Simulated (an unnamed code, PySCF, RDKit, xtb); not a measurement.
# CH3LiSi: from the formula to a structure, part 2 of 2

Only the formula CH3LiSi is given. Aim: find the structure of lowest free energy at 298.15 K, then its properties.

xtb, the unnamed code and PySCF; isolated molecules. The steps go on from the part before.

## 11. Free energies and the winner

Energies in kcal/mol from c764a; G adds the thermal terms to the CCSD(T)/def2-TZVPP energy.

```
label              SMILES     spin  B3LYP/6-31G*  HF/def2-TZVPP  MP2/def2-TZVPP  CCSD(T)/def2-TZVPP     G  share at equilibrium     T1
c764a  [Li]1[CH2][SiH]1 ‡  singlet           0.0            0.0             0.0                 0.0   0.0               100.0 %  0.015
c532a           [Li][Si]C  triplet           9.6           -8.1            12.4                12.0  13.1               < 0.1 %  0.018
c946a           [Li][Si]C  singlet          17.1           14.4            23.4                20.4  21.9               < 0.1 %  0.013
```

‡ marks the bonded skeleton alone, with all bonds drawn single: no Lewis structure was assigned that passes a check against the bond lengths.

Lowest found: c764a, `[Li]1[CH2][SiH]1` ‡, a singlet of point group C1. Bond lengths: C1–Li2 2.138 Å, C1–Si3 1.792 Å, Li2–Si3 2.452 Å, C1–H4 1.092 Å, C1–H5 1.105 Å, Si3–H6 1.523 Å. Angles: C1–Li2–Si3 45.3°, Li2–C1–Si3 76.6°, C1–Si3–Li2 58.0°, Li2–C1–H4 130.9°, Li2–C1–H5 77.9°, Si3–C1–H4 126.9°, Si3–C1–H5 120.0°, C1–Si3–H6 101.4°, Li2–Si3–H6 125.0°, H4–C1–H5 110.8°.

```xyz
6

C    -1.5316    0.3470    0.2904
Li   -0.5910   -1.2432   -0.7863
Si   -2.0769    0.6090   -1.3968
H    -1.1157    1.0949    0.9685
H    -1.8708   -0.5437    0.8491
H    -1.6306    2.0448   -1.6371
```

‡ marks the bonded skeleton alone, with all bonds drawn single: no Lewis structure was assigned that passes a check against the bond lengths.

## 12. Density, orbitals and dipole (PBE0/def2-TZVPD)

File input.yaml:

```yaml
crystal:
  periodic: [false, false, false]
  atoms:
    - symbol: C
      position_ang: [-1.531551, 0.346957, 0.290406]
    - symbol: Li
      position_ang: [-0.590983, -1.243186, -0.786280]
    - symbol: Si
      position_ang: [-2.076867, 0.609005, -1.396767]
    - symbol: H
      position_ang: [-1.115696, 1.094907, 0.968533]
    - symbol: H
      position_ang: [-1.870772, -0.543666, 0.849063]
    - symbol: H
      position_ang: [-1.630608, 2.044793, -1.637106]
basis:
  gaussian: {orbitals: def2-TZVPD}
hamiltonian: {xc: {name: PBE0}}
output: {forces: true, orbitals: {seedname: orbitals}}
```

Run with:

```console
dft run input.yaml --threads 1 --pin off --max-ram 2610MiB --events-out events.jsonl --progress --plain --runs-dir runs
```

The program printed, shortened:

```text
Warning: RAYON_NUM_THREADS=1 ignored (pool sized by the plan → 1); use --threads N
Functional definition: PBE0
  name "PBE0"
[...]
788 factors; their error is unknown
[...]
mean field -9161.99754317 eV, -336.6971994863 hartree, gradient 1.8e-5 eV, S^2 0.000000; 0 other end points of the search recorded, 0 dependent functions left out
[...]
reference -9161.99758892 eV, -336.6972011677 hartree; 13, 13 occupied and 111, 111 virtual orbitals, 788 factors
Total energy: -9161.99758892 eV, -336.6972011677 hartree
Atom 0 at    -1.531551     0.346957     0.290406 Å, force    -0.123255     0.049500    -0.278773 eV/Å
Atom 1 at    -0.590983    -1.243186    -0.786280 Å, force    -0.089658     0.073462     0.038567 eV/Å
Atom 2 at    -2.076867     0.609005    -1.396767 Å, force     0.197040    -0.051279     0.382027 eV/Å
Atom 3 at    -1.115696     1.094907     0.968533 Å, force    -0.042319    -0.068564    -0.082178 eV/Å
Atom 4 at    -1.870772    -0.543666     0.849063 Å, force     0.078528     0.044857    -0.078196 eV/Å
Atom 5 at    -1.630608     2.044793    -1.637106 Å, force    -0.020336    -0.047976     0.018553 eV/Å
Dipole moment:     0.711494    -0.960359     0.169983 e Å
```

Wall time 2.8 s (1 thread of Arm Neoverse V2, shared host).

## 13. Frequencies after a tight-binding relaxation (GFN2-xTB)

File start.xyz:

```xyz
6
c764a
C     -1.531551     0.346957     0.290406
Li    -0.590983    -1.243186    -0.786280
Si    -2.076867     0.609005    -1.396767
H     -1.115696     1.094907     0.968533
H     -1.870772    -0.543666     0.849063
H     -1.630608     2.044793    -1.637106
```

Run with:

```console
xtb start.xyz --gfn 2 --ohess tight
```

The program printed, shortened:

```text
* xtb version 6.7.1
[...]
          :  # basis functions                  21          :
[...]
          :  # electrons                        12          :
[...]
          :  Hamiltonian                  GFN2-xTB          :
[...]
          :  net charge                          0          :
          :  unpaired electrons                  0          :
[...]
   *** convergence criteria satisfied after 13 iterations ***
[...]
   *** GEOMETRY OPTIMIZATION CONVERGED AFTER 26 ITERATIONS ***
[...]
   *** convergence criteria satisfied after 3 iterations ***
[...]
         ::                     SUMMARY                     ::
         :::::::::::::::::::::::::::::::::::::::::::::::::::::
         :: total energy              -5.569197627868 Eh    ::
         :: gradient norm              0.000523805182 Eh/a0 ::
         :: HOMO-LUMO gap              2.159629959912 eV    ::
         ::.................................................::
         :: SCC energy                -5.647617211971 Eh    ::
         :: -> isotropic ES            0.026909085768 Eh    ::
         :: -> anisotropic ES          0.006792701705 Eh    ::
         :: -> anisotropic XC         -0.006550749795 Eh    ::
         :: -> dispersion             -0.002799655093 Eh    ::
         :: repulsion energy           0.078419584103 Eh    ::
         :: add. restraining           0.000000000000 Eh    ::
         :: total charge              -0.000000000000 e     ::
         :::::::::::::::::::::::::::::::::::::::::::::::::::::
[...]
         6        2.0000           -0.2795429              -7.6067 (HOMO)
         7                         -0.2001781              -5.4471 (LUMO)
[...]
     #   Z          covCN         q      C6AA      α(0)
     1   6          2.993    -0.282    35.763     9.810
     2   3          1.134     0.259    39.927    19.148
     3  14          2.631     0.206   188.769    30.167
     4   1          0.926    -0.009     3.214     2.804
     5   1          0.964    -0.051     4.102     3.165
     6   1          0.911    -0.124     6.485     3.983
[...]
          | TOTAL ENERGY               -5.569197627877 Eh   |
          | TOTAL ENTHALPY             -5.532115729347 Eh   |
          | TOTAL FREE ENERGY          -5.564794971122 Eh   |
          | GRADIENT NORM               0.000523754175 Eh/α |
[...]
```

## 14. Electronic excitations (TD-CAM-B3LYP/def2-SVPD)

An in-house driver calls PySCF's response routines at TD-CAM-B3LYP/def2-SVPD; it has no typed input.

The program printed:

```text
coarse grid: 5648 points
cycle   1  E = -336.6218104005  dE = -1.186e-02  |g| = 3.793e-01  |ddm| = 2.453e+00
cycle   2  E = -336.5987477852  dE =  2.306e-02  |g| = 4.698e-01  |ddm| = 1.067e+00
cycle   3  E = -336.6660968861  dE = -6.735e-02  |g| = 3.946e-02  |ddm| = 5.675e-01
cycle   4  E = -336.6666847575  dE = -5.879e-04  |g| = 1.298e-02  |ddm| = 9.497e-02
cycle   5  E = -336.6667678450  dE = -8.309e-05  |g| = 1.659e-03  |ddm| = 3.567e-02
cycle   6  E = -336.6667718847  dE = -4.040e-06  |g| = 6.009e-04  |ddm| = 8.977e-03
final grid: 50104 points
cycle   7  E = -336.7069221716  dE = -2.566e-05  |g| = 3.353e-03  |ddm| = 3.585e-02
cycle   8  E = -336.7069209904  dE =  1.181e-06  |g| = 4.031e-03  |ddm| = 7.947e-03
cycle   9  E = -336.7069256838  dE = -4.693e-06  |g| = 3.580e-04  |ddm| = 4.598e-03
cycle  10  E = -336.7069257438  dE = -5.995e-08  |g| = 1.022e-04  |ddm| = 6.814e-04
cycle  11  E = -336.7069257522  dE = -8.493e-09  |g| = 2.164e-05  |ddm| = 2.893e-04
cycle  12  E = -336.7069257530  dE = -7.033e-10  |g| = 6.197e-06  |ddm| = 9.880e-05
converged SCF energy = -336.7069257530

Static polarisability (au): isotropic 66.865, principal 56.679 67.152 76.763

Singlet excitations
state   eV       nm        f      main configurations
  1   3.1697    391.2   0.04451   H->L+1 0.74, H->L 0.16
  2   3.4078    363.8   0.02343   H->L 0.80, H->L+1 0.15
  3   3.9027    317.7   0.06192   H-1->L 0.94
  4   4.3715    283.6   0.08220   H-1->L+1 0.64, H->L+2 0.26
  5   4.6225    268.2   0.12076   H->L+2 0.66, H-1->L+1 0.27
  6   5.0856    243.8   0.07339   H-1->L+2 0.83
  7   5.2941    234.2   0.09302   H->L+3 0.77
  8   5.5085    225.1   0.06979   H->L+4 0.84, H->L+3 0.08

Triplet excitations (Tamm-Dancoff, eV): 2.0880 2.7218 3.2283
```

The roots found:

```
excited state  energy (eV)  strength
            1        3.170    0.0445
            2        3.408    0.0234
            3        3.903    0.0619
            4        4.372    0.0822
            5        4.622    0.1208
            6        5.086    0.0734
            7        5.294    0.0930
            8        5.508    0.0698
```

## 15. NMR shieldings (GIAO PBE0/pcSseg-1)

An in-house driver calls PySCF's response routines at GIAO PBE0/pcSseg-1; it has no typed input.

The program printed:

```text
coarse grid: 5648 points
cycle   1  E = -336.5820650764  dE =  2.293e-02  |g| = 4.636e-01  |ddm| = 2.128e+00
cycle   2  E = -336.4340531784  dE =  1.480e-01  |g| = 7.865e-01  |ddm| = 1.135e+00
cycle   3  E = -336.6430336484  dE = -2.090e-01  |g| = 9.575e-02  |ddm| = 8.314e-01
cycle   4  E = -336.6466837334  dE = -3.650e-03  |g| = 2.814e-02  |ddm| = 1.786e-01
cycle   5  E = -336.6469523311  dE = -2.686e-04  |g| = 4.183e-03  |ddm| = 4.322e-02
cycle   6  E = -336.6469580943  dE = -5.763e-06  |g| = 7.426e-04  |ddm| = 7.338e-03
final grid: 50104 points
cycle   7  E = -336.6535557940  dE = -3.104e-05  |g| = 5.910e-03  |ddm| = 1.501e-02
cycle   8  E = -336.6535344058  dE =  2.139e-05  |g| = 1.020e-02  |ddm| = 1.268e-02
cycle   9  E = -336.6535653353  dE = -3.093e-05  |g| = 9.108e-04  |ddm| = 9.137e-03
cycle  10  E = -336.6535656236  dE = -2.883e-07  |g| = 1.600e-04  |ddm| = 1.476e-03
cycle  11  E = -336.6535656328  dE = -9.145e-09  |g| = 3.243e-05  |ddm| = 2.743e-04
cycle  12  E = -336.6535656332  dE = -3.852e-10  |g| = 5.618e-06  |ddm| = 5.220e-05
converged SCF energy = -336.6535656332

GIAO shielding tensors (ppm)
atom      isotropic    diamagn.    paramagn.     s11        s22        s33       span
  0 C       27.937     256.848    -228.910   -187.208     99.197    171.822    359.030
  1 Li      87.753     101.184     -13.432     79.299     86.205     97.755     18.455
  2 Si      30.821     879.090    -848.269   -443.497    111.862    424.098    867.596
  3 H       24.274      31.224      -6.950     16.331     24.470     32.023     15.691
  4 H       24.735      31.818      -7.083     15.841     28.577     29.787     13.946
  5 H       23.400      29.371      -5.971     21.090     24.291     24.818      3.728
```

Isotropic shieldings (absolute, not shifts):

```
atoms  shielding (ppm)
   C1             27.9
  Li2             87.8
  Si3             30.8
   H4            24.27
   H5            24.73
   H6            23.40
```

## 16. The cation at the same geometry (PBE0/def2-TZVPD)

File input.yaml:

```yaml
basis:
  gaussian: {orbitals: def2-TZVPD}
crystal:
  periodic: [false, false, false]
  atoms:
    - {symbol: C, position_ang: [-1.531551, 0.346957, 0.290406]}
    - {symbol: Li, position_ang: [-0.590983, -1.243186, -0.786280]}
    - {symbol: Si, position_ang: [-2.076867, 0.609005, -1.396767]}
    - {symbol: H, position_ang: [-1.115696, 1.094907, 0.968533]}
    - {symbol: H, position_ang: [-1.870772, -0.543666, 0.849063]}
    - {symbol: H, position_ang: [-1.630608, 2.044793, -1.637106]}
total_charge: 1
magnetization: {spin_polarized: true, initial_magnetization: 1}
hamiltonian: {xc: {name: PBE0}}
```

Run with:

```console
dft run input.yaml --threads 1 --pin off --max-ram 2610MiB --events-out events.jsonl --progress --plain --runs-dir runs
```

The program printed:

```text
Warning: RAYON_NUM_THREADS=1 ignored (pool sized by the plan → 1); use --threads N
Functional definition: PBE0
  name "PBE0"
  parameter a = 0.25
  parameter kappa = 0.804
  parameter beta = 0.06672455060314922
  exchange = (1 - a)*pbe_x(kappa = kappa, mu = beta*pi^2/3) + a*exact_x
  correlation = pbe_c(beta = beta)
788 factors; their error is unknown
mean field evaluation 1: about -9134.8007 eV, gradient 6.2e1 eV
mean field evaluation 2: about -9071.5683 eV, gradient 9.2e1 eV
mean field evaluation 4: about -9154.1472 eV, gradient 7.7e0 eV
mean field evaluation 8: about -9154.5142 eV, gradient 1.7e-1 eV
mean field evaluation 16: about -9154.5153 eV, gradient 6.9e-3 eV
mean field evaluation 32: about -9154.3624 eV, gradient 8.4e-1 eV
mean field -9154.51531589 eV, -336.4222327057 hartree, gradient 4.2e-5 eV, S^2 0.781261; 4 other end points of the search recorded, 0 dependent functions left out
reference -9154.51534822 eV, -336.4222338937 hartree; 13, 12 occupied and 111, 112 virtual orbitals, 788 factors
Total energy: -9154.51534822 eV, -336.4222338937 hartree
```

It took 7.2 s on 1 thread of Arm Neoverse V2, shared host.

Difference from the parent: 7.48 eV.

## 17. The anion at the same geometry (PBE0/def2-TZVPD)

input.yaml: that of step 16 with these lines changed.

```diff
@@ -1,3 +1 @@
-basis:
-  gaussian: {orbitals: def2-TZVPD}
 crystal:
@@ -11,4 +9,7 @@
     - {symbol: H, position_ang: [-1.630608, 2.044793, -1.637106]}
-total_charge: 1
+basis:
+  gaussian: {orbitals: def2-TZVPD}
+total_charge: -1
 magnetization: {spin_polarized: true, initial_magnetization: 1}
-hamiltonian: {xc: {name: PBE0}}
+hamiltonian: {xc: pbe0}
+scf: {lower_state_search: "off"}
```

Run with:

```console
dft run input.yaml --threads 1 --pin off --max-ram 2610MiB --events-out events.jsonl --progress --plain --runs-dir runs
```

The program printed, shortened:

```text
Warning: RAYON_NUM_THREADS=1 ignored (pool sized by the plan → 1); use --threads N
Functional definition: PBE0
  name "PBE0"
[...]
788 factors; their error is unknown
[...]
mean field -9162.49427969 eV, -336.7154542170 hartree, gradient 8.2e-6 eV, S^2 0.751209; 0 other end points of the search recorded, 0 dependent functions left out
reference -9162.49433300 eV, -336.7154561759 hartree; 14, 13 occupied and 110, 111 virtual orbitals, 788 factors
Total energy: -9162.49433300 eV, -336.7154561759 hartree
Checks for a lower state left out: stability, starts, cluster_reference, orbital_swaps, neighbouring_geometries, increment
```

It took 3.3 s on 1 thread of Arm Neoverse V2, shared host.

Parent less the species with the added electron: 0.50 eV.

## 18. The triplet at the same geometry (PBE0/def2-TZVPD)

input.yaml: that of step 17 with these lines changed.

```diff
@@ -10,6 +10,8 @@
 basis:
-  gaussian: {orbitals: def2-TZVPD}
-total_charge: -1
-magnetization: {spin_polarized: true, initial_magnetization: 1}
-hamiltonian: {xc: pbe0}
-scf: {lower_state_search: "off"}
+  gaussian:
+    orbitals: def2-TZVPD
+hamiltonian:
+  xc: {name: PBE0}
+magnetization:
+  spin_polarized: true
+  initial_magnetization: 2
```

Run with:

```console
dft run input.yaml --threads 1 --pin off --max-ram 2610MiB --events-out events.jsonl --progress --plain --runs-dir runs
```

The program printed:

```text
Warning: RAYON_NUM_THREADS=1 ignored (pool sized by the plan → 1); use --threads N
Functional definition: PBE0
  name "PBE0"
  parameter a = 0.25
  parameter kappa = 0.804
  parameter beta = 0.06672455060314922
  exchange = (1 - a)*pbe_x(kappa = kappa, mu = beta*pi^2/3) + a*exact_x
  correlation = pbe_c(beta = beta)
788 factors; their error is unknown
mean field evaluation 1: about -9149.6079 eV, gradient 4.5e1 eV
mean field evaluation 2: about -9113.9470 eV, gradient 7.2e1 eV
mean field evaluation 4: about -9159.8724 eV, gradient 3.0e0 eV
mean field evaluation 8: about -9159.9647 eV, gradient 9.9e-2 eV
mean field evaluation 16: about -9159.9656 eV, gradient 4.0e-3 eV
mean field evaluation 32: about -9159.8037 eV, gradient 1.0e0 eV
mean field -9159.96556770 eV, -336.6225257655 hartree, gradient 2.9e-5 eV, S^2 2.007797; 4 other end points of the search recorded, 0 dependent functions left out
reference -9159.96561405 eV, -336.6225274686 hartree; 14, 12 occupied and 110, 112 virtual orbitals, 788 factors
Total energy: -9159.96561405 eV, -336.6225274686 hartree
```

Wall time 6.3 s (1 thread of Arm Neoverse V2, shared host).

It lies 2.03 eV above the singlet.

## 19. Stability of the closed-shell solution (PBE0/def2-SVP)

File calc.py:

```python
from pyscf import gto, dft

mol = gto.M(
    atom='''
C       -1.531551       0.346957       0.290406
Li      -0.590983      -1.243186      -0.786280
Si      -2.076867       0.609005      -1.396767
H       -1.115696       1.094907       0.968533
H       -1.870772      -0.543666       0.849063
H       -1.630608       2.044793      -1.637106
''',
    verbose=3,
    basis='def2-svp',
    max_memory=1860,
    charge=0,
)

mf = dft.RKS(mol, xc='pbe0')
mf = mf.density_fit(auxbasis='def2-universal-jkfit')
mf.grids.level = 3
mf.max_cycle = 100
mf.kernel()
if not mf.converged:
    mf = mf.newton().run(mf.mo_coeff, mf.mo_occ)

e_final = mf.e_tot
print('Final energy', e_final)
mo_i, mo_e, stable_i, stable_e = mf.stability(internal=True, external=True, return_status=True)
print('stable: internal', stable_i, 'external', stable_e)
```

Run with:

```console
OMP_NUM_THREADS=1 python calc.py
```

The program printed:

```text
converged SCF energy = -336.546199676449
Final energy -336.5461996764494
<class 'pyscf.df.df_jk.DFRKS'> wavefunction is stable in the internal stability analysis
<class 'pyscf.df.df_jk.DFRKS'> wavefunction is stable in the real -> complex stability analysis
<class 'pyscf.df.df_jk.DFRKS'> wavefunction is stable in the RHF/RKS -> UHF/UKS stability analysis
stable: internal True external True
```

## 20. Results

What follows sums up all 2 parts.

```
                                               quantity                                                                    value
                                 lowest structure found                                          [Li]1[CH2][SiH]1 ‡, singlet, C1
                                          next finalist                            [Li][Si]C, triplet, 13.1 kcal/mol higher in G
              share at equilibrium, among the finalists                                                                  100.0 %
                                                 funnel  29 starts, 13 minima at GFN2-xTB, 7 screening runs, 3 relaxed, 3 ranked
harmonic wavenumbers, lowest and highest (B3LYP/6-31G*)                                                        185 and 3148 cm⁻¹
                    rotational constants, same geometry                                              0.6794, 0.3706, 0.2585 cm⁻¹
                        dipole moment (PBE0/def2-TZVPD)                                                                   5.80 D
                          HOMO energy (PBE0/def2-TZVPD)                                                                 -5.48 eV
                          LUMO energy (PBE0/def2-TZVPD)                                                                 -1.38 eV
                        HOMO–LUMO gap (PBE0/def2-TZVPD)                                                                  4.10 eV
             lowest excitation (TD-CAM-B3LYP/def2-SVPD)                                                      3.17 eV (f = 0.045)
           strongest of the states computed, same level                                                      4.62 eV (f = 0.121)
    lowest triplet excitation, same level, Tamm-Dancoff                                                                  2.09 eV
                             vertical ionisation energy                                                                  7.48 eV
                             vertical electron affinity                                                                  0.50 eV
                          vertical triplet less singlet                                                                 +2.03 eV
```

`[Li]1[CH2][SiH]1` ‡ comes out lowest. Among the finalists first place is clear (13.1 kcal/mol); structures outside the list aren't covered. B3LYP/6-31G* and MP2/def2-TZVPP already put its bonding pattern lowest among the structures in one piece; HF/def2-TZVPP favours the triplet [Li][Si]C. Lowest found is not proven lowest: the search is finite, and each finalist counts with one conformer. Patterns outside the rules of the enumeration were met only by chance. Bonds to the alkali or alkaline-earth atom are largely ionic, and its place along soft bends is ill-defined.

‡ marks the bonded skeleton alone, with all bonds drawn single: no Lewis structure was assigned that passes a check against the bond lengths.
